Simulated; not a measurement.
The gradient vanishes at this geometry of CH2 (point group C2v).

```xyz
3

C     -0.0166     0.2752     0.0563
H     -0.9973    -0.2178     0.0661
H      1.0141    -0.0574    -0.1224
```
Charge 0, spin multiplicity 3.

### Question
Minimum or saddle, according to PBE/cc-pVDZ, unrestricted?

### Answer
Minimum. Vibrational wavenumbers (cm⁻¹): 1005, 3063, 3313. At this point <S²> = 2.01. The multiplicity was held at 3; other spin states were not compared here, but the triplet is the known ground state of CH2.
